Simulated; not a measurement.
Relative stability

The two ends of one reaction step of CH2OS2, singlet (PBE0-D4/def2-TZVP).

A:

```xyz
6
angstrom
H 0.9186 -0.9382 -1.1849
O 0.1770 -0.8847 -0.5621
C 0.2249 0.3325 -0.0234
S -1.0382 0.6193 1.1300
S 1.3400 1.4604 -0.3867
H -1.6222 -0.5894 1.0271
```

B:

```json
{"atom": "H1", "x (Å)": "1.8008", "y (Å)": "0.0774", "z (Å)": "-1.4140"}
{"atom": "O2", "x (Å)": "-0.1719", "y (Å)": "-1.2288", "z (Å)": "-0.4441"}
{"atom": "C3", "x (Å)": "-0.0162", "y (Å)": "-0.1160", "z (Å)": "-0.0419"}
{"atom": "S4", "x (Å)": "-1.0490", "y (Å)": "0.6800", "z (Å)": "1.1674"}
{"atom": "S5", "x (Å)": "1.2814", "y (Å)": "0.9808", "z (Å)": "-0.5670"}
{"atom": "H6", "x (Å)": "-1.8452", "y (Å)": "-0.3933", "z (Å)": "1.2996"}
```

Basis: def2-TZVPP; cores frozen in the correlated methods. B3LYP uses VWN-RPA correlation.

Which structure is lower at CCSD(T), and by how much? (An estimate is asked for; the value comes from the calculation.)

By the calculation: B, by 18.4 kJ/mol (electronic energy, against the other). By their contacts, A is CH₂OS₂ ([OH][C]([S])[SH]) and B is CH₂OS₂ ([O][C]([SH])[SH]).

All methods give the same order:

```
      method  E(B) − E(A) (kJ/mol)
       SPW92                 -10.4
      PBE-D4                 -21.8
     BLYP-D4                 -25.8
   r2SCAN-D4                 -20.9
      B97M-V                 -19.6
     PBE0-D4                 -17.3
    B3LYP-D4                 -21.3
  r2SCAN0-D4                 -16.4
    BHLYP-D4                 -17.6
CAM-B3LYP-D4                 -19.8
     wB97X-V                 -22.1
     wB97M-V                 -16.7
      B2PLYP                 -19.5
    PBE-QIDH                 -14.8
  RPA on PBE                 -21.5
          HF                 -21.7
         MP2                 -14.9
        CCSD                 -19.0
     CCSD(T)                 -18.4
```

The T1 diagnostic stays at or below 0.017.

Labels in which every atom is bracketed show which atoms are joined, not bond orders.

For scale, one of the runs: CCSD(T)/def2-TZVPP, 174 basis functions, launched by `dft run in.yaml --threads 2 --pin off --events-out ev --progress --plain --max-ram 4352MiB`. Hardware: 2 CPU threads of an Intel Xeon Platinum 8488C, shared host. Wall time 23 s; peak host memory 1.5 GiB.
